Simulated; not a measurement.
Geometry (Å), basis def2-TZVPD:
```xyz
10

C      0.00780     0.53696    -0.00372
C      0.00986    -0.18845     1.29237
C      0.01042    -0.20636    -1.28963
H     -0.19668     1.60002    -0.01115
H      0.17924     0.48020     2.13733
H      0.18018     0.45049    -2.14371
H     -0.94627    -0.70456     1.47473
H      0.78003    -0.96799     1.31426
H      0.78060    -0.98614    -1.30036
H     -0.94563    -0.72496    -1.46522
```

Output of a run of the program:

```
WARN dft: RAYON_NUM_THREADS=4 ignored (pool sized by the plan → 4); use --threads N
Functional definition: B2PLYP
integrals: 0.22 GiB planned
1235 factors; integrals over basis functions are off by at most 8.3e-4 eV
mean field: 0.84 GiB planned
mean field evaluation 1: about -3202.3691 eV, gradient 5.8e1 eV
mean field evaluation 2: about -3202.3670 eV, gradient 5.8e1 eV
mean field evaluation 4: about -3209.7639 eV, gradient 1.6e0 eV
mean field evaluation 8: about -3209.7731 eV, gradient 1.0e-1 eV
mean field evaluation 16: about -3209.7731 eV, gradient 5.1e-5 eV
mean field -3209.77310906 eV, -117.9569860957 hartree, gradient 6.5e-6 eV, S^2 0.000000; 0 other end points of the search recorded, 0 dependent functions left out
3 core orbitals not correlated
reference -3209.77325034 eV, -117.9569912875 hartree; 9, 9 occupied and 162, 162 virtual orbitals, 1235 factors
second order -15.57145341 eV of doubles, -0.00000000 eV of singles
Total energy: -3213.97754276 eV, -118.1114961843 hartree
```

Problem. Write an input that produces this run.

Solution. One answer among several that fit: 
Input:
```yaml
crystal:
  periodic: [false, false, false]
  atoms:
    - {symbol: C, position_ang: [0.00780358, 0.53696486, -0.00372461]}
    - {symbol: C, position_ang: [0.00985896, -0.18844531, 1.29236932]}
    - {symbol: C, position_ang: [0.01042448, -0.20636333, -1.28962507]}
    - {symbol: H, position_ang: [-0.19667664, 1.60001769, -0.01114656]}
    - {symbol: H, position_ang: [0.17924347, 0.48020137, 2.13732987]}
    - {symbol: H, position_ang: [0.18018110, 0.45049265, -2.14370979]}
    - {symbol: H, position_ang: [-0.94627277, -0.70455808, 1.47473043]}
    - {symbol: H, position_ang: [0.78002945, -0.96799317, 1.31426117]}
    - {symbol: H, position_ang: [0.78060211, -0.98613760, -1.30035846]}
    - {symbol: H, position_ang: [-0.94562886, -0.72496020, -1.46522451]}
basis:
  gaussian:
    orbitals: def2-TZVPD
hamiltonian:
  xc: {name: B2PLYP}
total_charge: 1
magnetization: {spin_polarized: false}
correlation: {electrons: outside_noble_gas}
```
